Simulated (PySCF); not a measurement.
## Property card for `CC(C)S`

Species: C3H8S.
SMILES with atom numbers: `[CH3:1][CH:2]([CH3:3])[SH:4]` (hydrogens: H5, H6, H7 on C1; H8 on C2; H9, H10, H11 on C3; H12 on S4)

Some functional groups and rings: thiol.

**GFN2-xTB geometry**

```yaml
Point_group_of_the_GFN2-xTB_geometry: Cs
Rotational_constants_A_B_C_of_the_GFN2-xTB_geometry: 7.923, 4.469, 3.201 GHz
```

PBE0/pcSseg-1 ground state and GIAO shieldings, non-relativistic (PySCF):

```yaml
Dipole_moment: 1.84 D
HOMO_energy: -6.72 eV
LUMO_energy: 0.70 eV
HOMO–LUMO_gap: 7.42 eV
Lowest_Hirshfeld_atomic_charge: -0.12 e on C1/C3
Highest_Hirshfeld_atomic_charge: +0.05 e on H12
13C_chemical_shifts_computed_TMS_as_zero_by_class: 39.2 (C2), 31.9 (C1/C3) ppm
1H_chemical_shifts_computed_TMS_as_zero_by_class: 2.52 (H8), 1.42 (H5/H6/H7/H9/H10/H11), 1.37 (H12) ppm
Isotropic_shieldings_of_nuclei_other_than_C_and_H_by_class: 501 (S4) ppm
Mayer_bond_orders_between_heavy_atoms: C1–C2 1.00, C2–C3 1.00, C2–S4 1.02
```

Monoisotopic mass (most abundant isotopes): 76.0347 u.

With B = h/(8π²I), that is 505.379 GHz u Å² over I, the principal moments of inertia are 63.8, 113.1 and 157.9 u Å² (most abundant isotopes); the inertial defect Ic − Ia − Ib is -19.0 u Å² (zero for a rigid planar frame, negative otherwise). A dipole of 1.84 D is allowed in Cs, and pure rotational transitions are dipole-allowed. The dipole matches unit charges of opposite sign 0.38 Å apart (1 e·Å = 4.8032 D). The rotational constants make it an asymmetric top with κ = (2B − A − C)/(A − C) = -0.46, nearer the prolate limit (−1).

Isolated species at its GFN2-xTB geometry (one conformer only). NMR classes are plain means over equivalent atoms (diastereotopic ones count apart unless rotation or inversion swaps them), as if these changed places fast; in this geometry the members of some classes differ.

For the NMR shielding job (PBE0/pcSseg-1), the run took 16 s on x86-64 server, one thread, shared host.

Conformer computed: `[CH3:1][CH:2]([CH3:3])[SH:4]`: H–S4–C2–C1 -62°.
